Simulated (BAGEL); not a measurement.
**BH3SO (SMILES OBS) at RI-MP2/def2-TZVP (density fitting with qzvpp-jkfit)**

What is the energy change on altering one bond length of BH3SO at RI-MP2/def2-TZVP (density fitting with qzvpp-jkfit)? 

The calculation is run with BAGEL 1.2.2.

**1. The structure to begin with**

BH3SO: 6 atoms, total charge 0, spin state singlet. As SMILES, `OBS`. The shape is that of a PBE0-D4/def2-TZVP optimisation. This is one conformer, not always the lowest.

Bond lengths: O1–B2 1.351 Å, B2–S3 1.813 Å, O1–H4 0.961 Å, B2–H5 1.193 Å, S3–H6 1.340 Å. Angles: O1–B2–S3 121.4°, O1–B2–H5 118.0°, S3–B2–H5 120.6°, B2–O1–H4 115.3°, B2–S3–H6 96.0°.

**2. A single-point energy at RI-MP2/def2-TZVP (density fitting with qzvpp-jkfit)**

Contents of input.json:

```json
{ "bagel" : [

{
  "title" : "molecule",
  "basis" : "def2-tzvp.json",
  "df_basis" : "qzvpp-jkfit",
  "angstrom" : "true",
  "geometry" : [
    { "atom" : "O", "xyz" : [      -1.104400,      -0.090400,      -1.001800 ] },
    { "atom" : "B", "xyz" : [       0.054600,       0.169700,      -0.358100 ] },
    { "atom" : "S", "xyz" : [       0.336900,      -0.392500,       1.342100 ] },
    { "atom" : "H", "xyz" : [      -1.753100,      -0.587100,      -0.495400 ] },
    { "atom" : "H", "xyz" : [       0.894300,       0.783600,      -0.941900 ] },
    { "atom" : "H", "xyz" : [       1.571700,       0.116600,       1.455100 ] }
  ]
},

{
  "title" : "hf"
},

{
  "title" : "mp2",
  "ncore" : 7
}

]}
```

The basis set def2-TZVP is read from a file made from the Basis Set Exchange's data (not shown).

On the command line:

```
$ BAGEL_NUM_THREADS=1 BAGEL input.json > input.out
```

The program printed:

```text
* using 1 threads per process

  ===============================================================
  ===============================================================

  *** Geometry ***

  { "atom" : "O", "xyz" : [     -2.087014,     -0.170831,     -1.893128 ] },
  { "atom" : "B", "xyz" : [      0.103179,      0.320687,     -0.676711 ] },
  { "atom" : "S", "xyz" : [      0.636649,     -0.741718,      2.536201 ] },
  { "atom" : "H", "xyz" : [     -3.312879,     -1.109458,     -0.936170 ] },
  { "atom" : "H", "xyz" : [      1.689982,      1.480789,     -1.779933 ] },
  { "atom" : "H", "xyz" : [      2.970083,      0.220342,      2.749740 ] },

  Number of auxiliary basis functions:      334

  Since a DF basis is specified, we compute 2- and 3-index integrals:
    o Being stored without compression. Storage requirement is 0.037 GB

  Number of basis functions:      117
  Number of electrons      :       32

    * METHOD: MOLECULE                             0.15

  *** RHF ***

  === Nuclear Repulsion ===
    88.7688684799

      * DIIS with orbital gradients will be used.

  === RHF iteration (def2-tzvp.json) ===
      0       -498.75329368          0.02202024           0.04
      1       -498.87282944          0.01530705           0.04
      2       -498.95510861          0.00172264           0.04
      3       -498.95709742          0.00034557           0.04
      4       -498.95719727          0.00011939           0.04
      5       -498.95721104          0.00002984           0.04
      6       -498.95721203          0.00000897           0.04
      7       -498.95721211          0.00000313           0.04
      8       -498.95721212          0.00000113           0.04
      9       -498.95721213          0.00000041           0.04
     10       -498.95721213          0.00000016           0.04
     11       -498.95721213          0.00000004           0.04
     12       -498.95721213          0.00000001           0.04
     13       -498.95721213          0.00000001           0.04
    * SCF iteration converged.

    * Permanent dipole moment:
           (   -0.021107,     0.091199,    -0.248655) a.u.

    * METHOD: HF                                   0.72

  *** RHF ***

  === Nuclear Repulsion ===
    88.7688684799

      * DIIS with orbital gradients will be used.

  === RHF iteration (def2-tzvp.json) ===
      0       -498.95721213          0.00000000           0.04
    * SCF iteration converged.

    * Permanent dipole moment:
           (   -0.021106,     0.091199,    -0.248655) a.u.

  === DF-MP2 calculation ===

    * freezing 7 orbitals
    * 3-index integral transformation done
    * assembly done

      MP2 correlation energy:   -0.5079333245      0.03

      MP2 total energy:       -499.4651454506

    * METHOD: MP2                                  0.13

  ===============================================================
```

It took 1.2 s on 1 thread of Arm Neoverse V1, shared host; peak memory 0.11 GiB.

**3. The distorted shape, same level**

Contents of job.json:

```json
{ "bagel" : [

{
  "title" : "molecule",
  "basis" : "def2-tzvp.json",
  "df_basis" : "qzvpp-jkfit",
  "angstrom" : true,
  "geometry" : [
    { "atom" : "O", "xyz" : [   -1.524241,   -0.397344,   -0.709906 ] },
    { "atom" : "B", "xyz" : [   -0.365241,   -0.137244,   -0.066206 ] },
    { "atom" : "S", "xyz" : [   -0.082941,   -0.699444,    1.633994 ] },
    { "atom" : "H", "xyz" : [   -2.172941,   -0.894044,   -0.203506 ] },
    { "atom" : "H", "xyz" : [    0.894300,    0.783600,   -0.941900 ] },
    { "atom" : "H", "xyz" : [    1.151859,   -0.190344,    1.746994 ] }
  ]
},
{
  "title" : "hf"
},
{
  "title" : "mp2",
  "ncore" : 7
}

]}
```

The basis set def2-TZVP is read from a file made from the Basis Set Exchange's data (not shown).

On the command line:

```
$ BAGEL_NUM_THREADS=1 BAGEL job.json > job.out
```

The program printed:

```text
* using 1 threads per process

  ===============================================================
  ===============================================================

  *** Geometry ***

  { "atom" : "O", "xyz" : [     -2.880398,     -0.750871,     -1.341528 ] },
  { "atom" : "B", "xyz" : [     -0.690205,     -0.259354,     -0.125111 ] },
  { "atom" : "S", "xyz" : [     -0.156736,     -1.321758,      3.087801 ] },
  { "atom" : "H", "xyz" : [     -4.106263,     -1.689498,     -0.384571 ] },
  { "atom" : "H", "xyz" : [      1.689982,      1.480789,     -1.779933 ] },
  { "atom" : "H", "xyz" : [      2.176698,     -0.359698,      3.301340 ] },

  Number of auxiliary basis functions:      334

  Since a DF basis is specified, we compute 2- and 3-index integrals:
    o Being stored without compression. Storage requirement is 0.037 GB

  Number of basis functions:      117
  Number of electrons      :       32

    * METHOD: MOLECULE                             0.15

  *** RHF ***

  === Nuclear Repulsion ===
    87.0935330164

      * DIIS with orbital gradients will be used.

  === RHF iteration (def2-tzvp.json) ===
      0       -498.67493379          0.02185880           0.04
      1       -498.79549265          0.01543808           0.04
      2       -498.88002868          0.00167231           0.04
      3       -498.88217758          0.00034657           0.04
      4       -498.88228149          0.00011903           0.04
      5       -498.88229423          0.00002994           0.04
      6       -498.88229512          0.00000962           0.04
      7       -498.88229520          0.00000279           0.04
      8       -498.88229521          0.00000099           0.04
      9       -498.88229521          0.00000041           0.04
     10       -498.88229521          0.00000015           0.04
     11       -498.88229521          0.00000005           0.04
     12       -498.88229521          0.00000001           0.04
     13       -498.88229521          0.00000001           0.04
    * SCF iteration converged.

    * Permanent dipole moment:
           (    0.269851,     0.346162,    -0.555131) a.u.

    * METHOD: HF                                   0.72

  *** RHF ***

  === Nuclear Repulsion ===
    87.0935330164

      * DIIS with orbital gradients will be used.

  === RHF iteration (def2-tzvp.json) ===
      0       -498.88229521          0.00000000           0.04
    * SCF iteration converged.

    * Permanent dipole moment:
           (    0.269851,     0.346162,    -0.555132) a.u.

  === DF-MP2 calculation ===

    * freezing 7 orbitals
    * 3-index integral transformation done
    * assembly done

      MP2 correlation energy:   -0.5116989128      0.03

      MP2 total energy:       -499.3939941258

    * METHOD: MP2                                  0.13

  ===============================================================
```

Run time: 1.2 s. Hardware: 1 thread of Arm Neoverse V1, shared host; peak memory 0.11 GiB.

**4. Summary of results**

At RI-MP2/def2-TZVP (density fitting with qzvpp-jkfit), 7 core orbitals frozen:

| quantity | value |
| --- | --- |
| first shape: total energy | -499.46515 Eh |
| first shape: correlation energy (7 core orbitals frozen) | -507.9 mEh |
| distorted shape: total energy | -499.39399 Eh |
| distorted shape: correlation energy (7 core orbitals frozen) | -511.7 mEh |
| energy change with the B2–H5 bond stretched from 1.193 to 1.789 Å | 1.936 eV |

What this shows: With the B2–H5 bond stretched from 1.193 to 1.789 Å the energy rises by 1.94 eV (45 kcal/mol). The first shape isn't relaxed at this level, so the change isn't measured from a minimum.
